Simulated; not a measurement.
Reaction (substitution at a C–F bond): `FC1CCC1` + NH₃ → `NC1CCC1` + H–F

Program: an electronic-structure code. Geometries: PBE0-D4/def2-TZVP. ΔE: electronic, gas phase. CCSD(T)/CBS adds triple-zeta CCSD(T) − MP2 to the extrapolated MP2 energy (def2 sets, frozen cores). This one scheme is used for every species. Functionals use def2-TZVPP. One conformer a species, not always the lowest.

| level | ΔE (kJ/mol) |
| --- | --- |
| ωB97M-V | 6.2 |
| B2PLYP | 6.2 |
| PBE0 | 4.6 |
| MP2/def2-TZVPP | -9.9 |
| SCS-MP2/def2-TZVPP | -3.2 |
| CCSD(T)/def2-TZVPP | -1.9 |
| HF/CBS(def2) | 15.8 |
| MP2/CBS(def2) | -12.3 |

(1) What does CCSD(T)/CBS give? (Best estimate.)

Largest T1 diagnostic among the species: 0.010.

## Answers

(1) The calculation gave: -4.3 kJ/mol. The listed levels differ from it by 10.5, 10.5, 8.9, -5.6, 1.1, 2.4, 20.1, -8.0 kJ/mol.

From PBE to PBE0 (25 % exact exchange), in def2-TZVPP and without D4, ΔE moves by −3.2 kJ/mol. The D4 term adds −6.8 kJ/mol with B3LYP and −3.8 kJ/mol with PBE0; it sums over pairs of atoms, weighted by their polarisabilities, and B3LYP, whose exchange is more repulsive, gets the larger term.

B3LYP here is the variant with VWN-RPA as its local correlation; programs differ in this.

CCSD(T)/CBS has its own doubt, a few kJ/mol and more with outer-core shells, so smaller differences from it don't rank the levels.

Wall times of runs on species here (2 to 12 atoms): B97M-V/def2-TZVPP single point (3 runs), 0.45 to 8 s each; PBE0-D4/def2-TZVP vibrational analysis (3 runs), 1.2 to 67 s each. They ran on 2 to 4 threads of AMD EPYC 7R13 (where recorded). Some hosts were shared, so the times are rough. The program was a development build.
